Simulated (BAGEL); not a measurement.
# C4N2 (2-butynedinitrile) at HF/3-21G (density fitting with cc-pvqz-jkfit)

What is the energy change on altering one bond length of C4N2 (2-butynedinitrile) at HF/3-21G (density fitting with cc-pvqz-jkfit)? 

Program for the calculation: BAGEL 1.2.2.

1 further run of the same task is left out (set aside as unsound or not needed). Runs told in other sessions of the task aren't counted.

## 1. Starting point

C4N2 has 6 atoms, charge 0, and is taken as a singlet. As SMILES, `N#CC#CC#N`. Geometry: relaxed at PBE0-D4/def2-TZVP.

Bond lengths: N1–C2 1.155 Å, C2–C3 1.363 Å, C3–C4 1.207 Å, C4–C5 1.363 Å, C5–N6 1.155 Å. Angles: N1–C2–C3 180.0°, C2–C3–C4 180.0°, C3–C4–C5 180.0°, C4–C5–N6 180.0°.

## 2. A single-point energy at HF/3-21G (density fitting with cc-pvqz-jkfit)

The input, job.json:

```json
{ "bagel" : [

{
  "title" : "molecule",
  "basis" : "3-21g",
  "df_basis" : "cc-pvqz-jkfit",
  "angstrom" : true,
  "geometry" : [
    { "atom" : "N", "xyz" : [       0.017130,      -3.020460,       0.788950 ] },
    { "atom" : "C", "xyz" : [       0.010700,      -1.902840,       0.497280 ] },
    { "atom" : "C", "xyz" : [       0.003160,      -0.583760,       0.152900 ] },
    { "atom" : "C", "xyz" : [      -0.003500,       0.583960,      -0.152150 ] },
    { "atom" : "C", "xyz" : [      -0.010740,       1.902850,      -0.497210 ] },
    { "atom" : "N", "xyz" : [      -0.016750,       3.020250,      -0.789760 ] }
  ]
},

{ "title" : "hf" },

{ "title" : "print", "file" : "orbitals.molden", "orbitals" : true }

]}
```

Started as:

```bash
$ BAGEL_NUM_THREADS=1 BAGEL job.json > job.out
```

Output:

```text
* using 1 threads per process

  ===============================================================
  ===============================================================

  *** Geometry ***

  { "atom" : "N", "xyz" : [      0.032371,     -5.707842,      1.490899 ] },
  { "atom" : "C", "xyz" : [      0.020220,     -3.595846,      0.939723 ] },
  { "atom" : "C", "xyz" : [      0.005972,     -1.103147,      0.288939 ] },
  { "atom" : "C", "xyz" : [     -0.006614,      1.103524,     -0.287522 ] },
  { "atom" : "C", "xyz" : [     -0.020296,      3.595865,     -0.939591 ] },
  { "atom" : "N", "xyz" : [     -0.031653,      5.707445,     -1.492430 ] },

  Number of auxiliary basis functions:      636

  Since a DF basis is specified, we compute 2- and 3-index integrals:
    o Being stored without compression. Storage requirement is 0.015 GB

  Number of basis functions:       54
  Number of electrons      :       38

    * METHOD: MOLECULE                             0.53

  *** RHF ***

  === Nuclear Repulsion ===
   144.3525905111

      * DIIS with orbital gradients will be used.

  === RHF iteration (3-21g) ===
      0       -258.59547993          0.03018162           0.09
      1       -258.62344847          0.03170132           0.08
      2       -258.81967079          0.00259907           0.08
      3       -258.82321576          0.00039768           0.08
      4       -258.82330874          0.00013011           0.08
      5       -258.82331819          0.00003197           0.08
      6       -258.82331855          0.00000532           0.08
      7       -258.82331856          0.00000154           0.08
      8       -258.82331856          0.00000100           0.08
      9       -258.82331856          0.00000022           0.08
     10       -258.82331856          0.00000004           0.08
     11       -258.82331856          0.00000003           0.08
     12       -258.82331856          0.00000001           0.08
    * SCF iteration converged.

    * Permanent dipole moment:
           (    0.000224,    -0.000120,    -0.000480) a.u.

    * METHOD: HF                                   1.23

    * METHOD: PRINT                                0.01

  ===============================================================
```

It took 1.9 s on 1 thread of Arm Neoverse N1, shared host; peak memory 0.097 GiB.

## 3. The distorted shape

The input, calc.json:

```json
{ "bagel": [

{
  "title": "molecule",
  "basis": "3-21g",
  "df_basis": "cc-pvqz-jkfit",
  "angstrom": true,
  "geometry": [
    { "atom": "N", "xyz": [       0.018031,      -3.188032,       0.832823 ] },
    { "atom": "C", "xyz": [       0.011601,      -2.070412,       0.541153 ] },
    { "atom": "C", "xyz": [       0.004061,      -0.751332,       0.196773 ] },
    { "atom": "C", "xyz": [      -0.002599,       0.416388,      -0.108277 ] },
    { "atom": "C", "xyz": [      -0.009839,       1.735278,      -0.453337 ] },
    { "atom": "N", "xyz": [      -0.016750,       3.020250,      -0.789760 ] }
  ]
},

{ "title": "hf" },

{ "title": "print", "file": "orbitals.molden", "orbitals": true }

]}
```

Started as:

```bash
$ BAGEL_NUM_THREADS=1 BAGEL calc.json > calc.out
```

Output:

```text
* using 1 threads per process

  ===============================================================
  ===============================================================

  *** Geometry ***

  { "atom" : "N", "xyz" : [      0.034074,     -6.024507,      1.573807 ] },
  { "atom" : "C", "xyz" : [      0.021923,     -3.912512,      1.022631 ] },
  { "atom" : "C", "xyz" : [      0.007674,     -1.419812,      0.371847 ] },
  { "atom" : "C", "xyz" : [     -0.004911,      0.786859,     -0.204614 ] },
  { "atom" : "C", "xyz" : [     -0.018593,      3.279200,     -0.856683 ] },
  { "atom" : "N", "xyz" : [     -0.031653,      5.707445,     -1.492430 ] },

  Number of auxiliary basis functions:      636

  Since a DF basis is specified, we compute 2- and 3-index integrals:
    o Being stored without compression. Storage requirement is 0.015 GB

  Number of basis functions:       54
  Number of electrons      :       38

    * METHOD: MOLECULE                             0.53

  *** RHF ***

  === Nuclear Repulsion ===
   140.7543715236

      * DIIS with orbital gradients will be used.

  === RHF iteration (3-21g) ===
      0       -258.52180662          0.03112495           0.09
      1       -258.46087589          0.03876111           0.08
      2       -258.75383318          0.00383784           0.08
      3       -258.75728835          0.00328881           0.08
      4       -258.75952836          0.00047001           0.08
      5       -258.75962291          0.00025599           0.08
      6       -258.75964479          0.00012170           0.08
      7       -258.75965112          0.00002814           0.08
      8       -258.75965137          0.00001440           0.08
      9       -258.75965142          0.00000786           0.08
     10       -258.75965143          0.00000267           0.08
     11       -258.75965144          0.00000127           0.08
     12       -258.75965144          0.00000038           0.08
     13       -258.75965144          0.00000013           0.08
     14       -258.75965144          0.00000005           0.08
     15       -258.75965144          0.00000002           0.08
     16       -258.75965144          0.00000000           0.08
    * SCF iteration converged.

    * Permanent dipole moment:
           (   -0.000200,     0.073723,    -0.019764) a.u.

    * METHOD: HF                                   1.56

    * METHOD: PRINT                                0.01

  ===============================================================
```

Run time: 2.3 s. Hardware: 1 thread of Arm Neoverse N1, shared host; peak memory 0.096 GiB.

## 4. Outcome

At HF/3-21G (density fitting with cc-pvqz-jkfit):

| quantity | value |
| --- | --- |
| first shape: total energy | -258.82332 Eh |
| first shape: dipole moment | 0.00 D |
| first shape: HOMO energy | -11.90 eV |
| first shape: LUMO energy | 0.85 eV |
| first shape: HOMO–LUMO gap | 12.75 eV |
| distorted shape: total energy | -258.75965 Eh |
| distorted shape: dipole moment | 0.19 D |
| distorted shape: HOMO energy | -11.46 eV |
| distorted shape: LUMO energy | 0.23 eV |
| distorted shape: HOMO–LUMO gap | 11.69 eV |
| energy change with the C5–N6 bond stretched from 1.155 to 1.328 Å | 1.732 eV |

What this shows: With the C5–N6 bond stretched from 1.155 to 1.328 Å the energy rises by 1.73 eV (167 kJ/mol). The first shape isn't relaxed at this level, so the change isn't measured from a minimum.
